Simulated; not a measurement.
One change: `FC1COC1` becomes `FC1(Cl)COC1`.

PBE0-D4/def2-TZVP geometries, multiplicity 1.

```tsv
property	`FC1COC1`
LUMO energy (ωB97M-V/def2-TZVPP) / eV	2.86
HOMO–LUMO gap (ωB97M-V/def2-TZVPP) / eV	12.89
HOMO–LUMO gap (B3LYP/def2-TZVPP) / eV	8.20
HOMO energy (PBE0/def2-TZVPP) / eV	-7.61
HOMO energy (B3LYP/def2-TZVPP) / eV	-7.38
HOMO energy (PBE/def2-TZVPP) / eV	-5.99
```

Give the same properties after the change, and the shifts. (Best estimate.)

The program gave:
```csv
property,`FC1(Cl)COC1`,shift
LUMO energy (ωB97M-V/def2-TZVPP) / eV,2.57,-0.29
HOMO–LUMO gap (ωB97M-V/def2-TZVPP) / eV,12.99,0.10
HOMO–LUMO gap (B3LYP/def2-TZVPP) / eV,7.90,-0.30
HOMO energy (PBE0/def2-TZVPP) / eV,-8.01,-0.40
HOMO energy (B3LYP/def2-TZVPP) / eV,-7.77,-0.39
HOMO energy (PBE/def2-TZVPP) / eV,-6.36,-0.37
```

With PBE0 the HOMO falls by 0.40 eV and the LUMO falls by 0.72 eV, so the gap narrows by about 0.32 eV. PBE moves the HOMO by -0.37 eV and ωB97M-V by -0.38 eV.

B3LYP here is the variant with VWN-RPA as its local correlation; programs differ in this.

Positive LUMOs are unbound, so they and the gaps depend on the basis.

Wall-clock times of runs on species here (10 atoms): PBE0-D4/def2-TZVPP single point (2 runs), 1.6 to 3.1 s each; wB97M-V/def2-TZVPP single point (2 runs), 6.5 to 12 s each; PBE0-D4/def2-TZVP relaxation (2 runs), 18 to 26 s each. They ran on 4 threads of Arm Neoverse V1 or Arm Neoverse V2. The hosts were shared with other jobs. The program was a development build.
